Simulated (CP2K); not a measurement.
**C4H6 (2-butyne): B3LYP/cc-pVDZ**

Aim: the energy change on altering one bond length of C4H6 (2-butyne) at B3LYP/cc-pVDZ, from 2 runs. 

Program for the calculation: CP2K 2026.2.

1 further run of the same task is left out (it didn't finish).

## 1. The molecule

The species is C4H6 (10 atoms), meant as a singlet with charge 0. SMILES: `CC#CC`. Geometry: relaxed at PBE0-D4/def2-TZVP.

Bond lengths: C1–C2 1.451 Å, C2–C3 1.202 Å, C3–C4 1.451 Å, C1–H5 1.093 Å, C1–H6 1.093 Å, C1–H7 1.093 Å, C4–H8 1.093 Å, C4–H9 1.093 Å, C4–H10 1.093 Å. Some angles: C1–C2–C3 180.0°, C2–C3–C4 180.0°, C2–C1–H5 111.1°, C2–C1–H6 111.1°, C2–C1–H7 111.1°, C3–C4–H8 111.1°, C3–C4–H9 111.1°, C3–C4–H10 111.1°, H5–C1–H6 107.8°, H5–C1–H7 107.8°.

## 2. A single-point energy at B3LYP/cc-pVDZ

Input file gas.inp:

```
&GLOBAL
  PROJECT gas
  RUN_TYPE ENERGY
  PRINT_LEVEL MEDIUM
&END GLOBAL
&FORCE_EVAL
  METHOD QS
  &DFT
    BASIS_SET_FILE_NAME ./cc_pvdz.basis
    POTENTIAL_FILE_NAME POTENTIAL
    &QS
      METHOD GAPW
      EPS_DEFAULT 1.0E-10
    &END QS
    &MGRID
      CUTOFF 280
      REL_CUTOFF 50
      NGRIDS 4
    &END MGRID
    &POISSON
      PERIODIC NONE
      POISSON_SOLVER MULTIPOLE
    &END POISSON
    &SCF
      SCF_GUESS ATOMIC
      EPS_SCF 1.0E-06
      MAX_SCF 40
      &OT
        MINIMIZER DIIS
        PRECONDITIONER FULL_ALL
      &END OT
      &OUTER_SCF
        EPS_SCF 1.0E-06
        MAX_SCF 5
      &END OUTER_SCF
    &END SCF
    &XC
      &XC_FUNCTIONAL
        &HYB_GGA_XC_B3LYP
        &END HYB_GGA_XC_B3LYP
      &END XC_FUNCTIONAL
      &HF
        FRACTION 0.2
        &SCREENING
          EPS_SCHWARZ 1.0E-10
        &END SCREENING
        &MEMORY
          MAX_MEMORY 1050
        &END MEMORY
      &END HF
    &END XC
    &PRINT
      &MOMENTS
        PERIODIC F
        REFERENCE COM
        MAX_MOMENT 1
      &END MOMENTS
      &MO_CUBES
        NLUMO 3
        NHOMO -1
        WRITE_CUBE F
      &END MO_CUBES
      &LOWDIN ON
      &END LOWDIN
      &HIRSHFELD OFF
      &END HIRSHFELD
      &MO_MOLDEN ON
        NDIGITS 8
        NLUMO 3
      &END MO_MOLDEN
    &END PRINT
  &END DFT
  &SUBSYS
    &CELL
      ABC 10.8 11.1 11.4
      PERIODIC NONE
    &END CELL
    &COORD
      C      4.215750     6.958250     4.228250
      C      4.920250     6.097950     5.160750
      C      5.503950     5.385450     5.932850
      C      6.209250     4.525450     6.865050
      H      3.648550     6.370150     3.502150
      H      3.512850     7.612350     4.750550
      H      4.912850     7.591650     3.673750
      H      7.287150     4.551750     6.685950
      H      6.034350     4.837750     7.897850
      H      5.879650     3.487650     6.769350
    &END COORD
    &KIND C
      BASIS_SET cc-pVDZ
      POTENTIAL ALL
      LEBEDEV_GRID 194
      RADIAL_GRID 100
    &END KIND
    &KIND H
      BASIS_SET cc-pVDZ
      POTENTIAL ALL
      LEBEDEV_GRID 194
      RADIAL_GRID 100
    &END KIND
  &END SUBSYS
&END FORCE_EVAL
```

On the command line:

```console
$ OMP_NUM_THREADS=1 cp2k.psmp -i gas.inp > gas.out 2>&1
```

What it wrote:

```text
CP2K| version string:                                       CP2K version 2026.2
[...]
 GLOBAL| Method name                                                        CP2K
[...]
 GLOBAL| Run type                                                         ENERGY
[...]
 DFT| Spin restricted Kohn-Sham (RKS) calculation                            RKS
 DFT| Multiplicity                                                             1
[...]
 DFT| Charge                                                                   0
[...]
 FUNCTIONAL| HYB_GGA_XC_B3LYP:
[...]
 QS| Method:                                                                GAPW
[...]
 QS| Density cutoff [a.u.]:                                                140.0
[...]
 QS| Relative density cutoff [a.u.]:                                        25.0
[...]
                             - Atoms:                                         10
[...]
                             - Spherical basis functions:                     86
[...]
 Number of electrons:                                                         30
[...]
     1 OT DIIS     0.15E+00    3.9     0.55093421      -140.3576018998 -1.40E+02
[...]
    12 OT DIIS     0.15E+00    1.5     0.00000095      -155.9835306010 -8.58E-10
  *** SCF run converged in    12 steps ***
[...]
  Overlap energy of the core charge distribution:               0.00007129636434
  Self energy of the core charge distribution:               -124.91383022942121
  Core Hamiltonian energy:                                    -26.31968919152690
  Hartree energy:                                              50.89035242133580
  Exchange-correlation energy:                                 -7.71775318745532
  Hartree-Fock Exchange energy:                                -4.56757940155911
[...]
 WARNING : did not converge in ot_eigensolver
 number of iterations          299  exceeded maximum
 current gradient / target gradient   5.4857604663631082E-005  /    1.0000000000000001E-005
[...]
                     Mulliken Population Analysis
 #  Atom  Element  Kind  Atomic population                           Net charge
       1     C        1          5.927881                              0.072119
       2     C        1          6.218713                             -0.218713
       3     C        1          6.218651                             -0.218651
       4     C        1          5.927887                              0.072113
       5     H        2          0.951200                              0.048800
       6     H        2          0.951180                              0.048820
       7     H        2          0.951194                              0.048806
       8     H        2          0.950981                              0.049019
       9     H        2          0.951185                              0.048815
      10     H        2          0.951127                              0.048873
 # Total charge                             30.000000                  0.000000
[...]
  Dipole moment [Debye]
    X=  0.2775853E-02 Y= -0.1634690E-02 Z=  0.1650294E-02  Total=      0.0036195
[...]
 WARNING : did not converge in ot_eigensolver
 number of iterations          299  exceeded maximum
 current gradient / target gradient   5.4857606956227357E-005  /    1.0000000000000001E-005
[...]
 HOMO - LUMO gap [eV] :    8.404122
 ENERGY| Total FORCE_EVAL ( QS ) energy [hartree]           -155.983530600974774
[...]
```

Wall time 84 s (1 thread of Arm Neoverse V2, shared host); peak memory 0.81 GiB.

## 3. The distorted shape, same level

Input file gas.inp:

```
&GLOBAL
  PROJECT_NAME gas
  RUN_TYPE ENERGY
  PRINT_LEVEL MEDIUM
&END GLOBAL
&FORCE_EVAL
  METHOD QUICKSTEP
  &DFT
    BASIS_SET_FILE_NAME ./cc_pvdz.basis
    POTENTIAL_FILE_NAME POTENTIAL
    &QS
      METHOD GAPW
      EPS_DEFAULT 1.0E-10
    &END QS
    ! real-space grids
    &MGRID
      CUTOFF 280
      REL_CUTOFF 50
      NGRIDS 4
    &END MGRID
    &POISSON
      PERIODIC NONE
      POISSON_SOLVER MULTIPOLE
    &END POISSON
    &SCF
      SCF_GUESS ATOMIC
      EPS_SCF 1.0E-07
      MAX_SCF 40
      &OT
        MINIMIZER CG
        PRECONDITIONER FULL_SINGLE_INVERSE
      &END OT
      &OUTER_SCF
        EPS_SCF 1.0E-07
        MAX_SCF 10
      &END OUTER_SCF
    &END SCF
    &XC
      &XC_FUNCTIONAL
        &HYB_GGA_XC_B3LYP
        &END HYB_GGA_XC_B3LYP
      &END XC_FUNCTIONAL
      &HF
        FRACTION 0.2
        &SCREENING
          EPS_SCHWARZ 1.0E-10
        &END SCREENING
        &MEMORY
          MAX_MEMORY 1050
        &END MEMORY
      &END HF
    &END XC
    &PRINT
      &MOMENTS
        PERIODIC F
        REFERENCE COM
        MAX_MOMENT 1
      &END MOMENTS
      &MO_CUBES
        NLUMO 3
        NHOMO -1
        WRITE_CUBE F
      &END MO_CUBES
      &LOWDIN ON
      &END LOWDIN
      &HIRSHFELD OFF
      &END HIRSHFELD
      &MO_MOLDEN ON
        NDIGITS 8
        NLUMO 3
      &END MO_MOLDEN
    &END PRINT
  &END DFT
  &SUBSYS
    ! box in angstrom
    &CELL
      ABC 11.6 12.2 12.5
      PERIODIC NONE
    &END CELL
    &COORD
      UNIT bohr
      C     -3.4653344     4.2398481    -4.6053930
      C     -0.5364932     0.6632939    -0.7286784
      C      0.5665399    -0.6831360     0.7303791
      C      1.8993637    -2.3083005     2.4919818
      H     -4.5371871     3.1285002    -5.9775231
      H     -4.7936229     5.4759180    -3.6183890
      H     -2.1480063     5.4368006    -5.6532461
      H      3.9362995    -2.2586007     2.1535319
      H      1.5688506    -1.7181390     4.4436910
      H      1.2765100    -4.2694582     2.3111351
    &END COORD
    &TOPOLOGY
      &CENTER_COORDINATES
      &END CENTER_COORDINATES
    &END TOPOLOGY
    &KIND C
      BASIS_SET cc-pVDZ
      POTENTIAL ALL
      LEBEDEV_GRID 194
      RADIAL_GRID 100
    &END KIND
    &KIND H
      BASIS_SET cc-pVDZ
      POTENTIAL ALL
      LEBEDEV_GRID 194
      RADIAL_GRID 100
    &END KIND
  &END SUBSYS
&END FORCE_EVAL
```

On the command line:

```console
$ OMP_NUM_THREADS=1 cp2k.psmp gas.inp > gas.out
```

What it wrote (excerpt; [...] marks lines left out):

```text
CP2K| version string:                                       CP2K version 2026.2
[...]
 GLOBAL| Method name                                                        CP2K
[...]
 GLOBAL| Run type                                                         ENERGY
[...]
 DFT| Spin restricted Kohn-Sham (RKS) calculation                            RKS
 DFT| Multiplicity                                                             1
[...]
 DFT| Charge                                                                   0
[...]
 FUNCTIONAL| HYB_GGA_XC_B3LYP:
[...]
 QS| Method:                                                                GAPW
[...]
 QS| Density cutoff [a.u.]:                                                140.0
[...]
 QS| Relative density cutoff [a.u.]:                                        25.0
[...]
                             - Atoms:                                         10
[...]
                             - Spherical basis functions:                     86
[...]
 Number of electrons:                                                         30
[...]
     1 OT CG       0.80E-01    3.5     0.44245755      -144.3542789850 -1.44E+02
[...]
     5 OT CG       0.21E-02    1.5     0.00000006      -155.7491852271 -7.11E-13
  *** SCF run converged in     5 steps ***
[...]
  Overlap energy of the core charge distribution:               0.00007094024376
  Self energy of the core charge distribution:               -124.91383022942121
  Core Hamiltonian energy:                                    -26.75682991876060
  Hartree energy:                                              51.40828695307468
  Exchange-correlation energy:                                 -7.54412477788790
  Hartree-Fock Exchange energy:                                -4.50947932404581
[...]
                     Mulliken Population Analysis
 #  Atom  Element  Kind  Atomic population                           Net charge
       1     C        1          6.021527                             -0.021527
       2     C        1          6.538395                             -0.538395
       3     C        1          5.914893                              0.085107
       4     C        1          5.930077                              0.069923
[...]
  Dipole moment [Debye]
    X= -0.1417065E+01 Y=  0.1730600E+01 Z= -0.1875251E+01  Total=      2.9188382
[...]
 HOMO - LUMO gap [eV] :    1.510211
 ENERGY| Total FORCE_EVAL ( QS ) energy [hartree]           -155.749185227133836
[...]
```

Run time: 8.8 min. Hardware: 1 thread of Arm Neoverse V2, shared host; peak memory 0.85 GiB.

## 4. Results

At B3LYP/cc-pVDZ:

```
                                                         quantity          value
                                        first shape: total energy  -155.98353 Eh
                                       first shape: dipole moment         0.00 D
                                         first shape: HOMO energy       -6.70 eV
                                         first shape: LUMO energy        1.71 eV
                                       first shape: HOMO–LUMO gap        8.40 eV
                                    distorted shape: total energy  -155.74919 Eh
                                   distorted shape: dipole moment         2.92 D
                                     distorted shape: HOMO energy       -6.51 eV
                                     distorted shape: LUMO energy       -5.00 eV
                                   distorted shape: HOMO–LUMO gap        1.51 eV
energy change with the C1–C2 bond stretched from 1.451 to 3.193 Å       6.377 eV
```

In words: One bond (distorted shape) is far stretched, which a spin-restricted single reference describes badly; a broken-symmetry solution may lie lower. With the C1–C2 bond stretched from 1.451 to 3.193 Å the energy rises by 6.38 eV (147 kcal/mol). The first shape isn't relaxed at this level, so the change isn't measured from a minimum. A restricted reference can't describe the breaking bond well at this length.
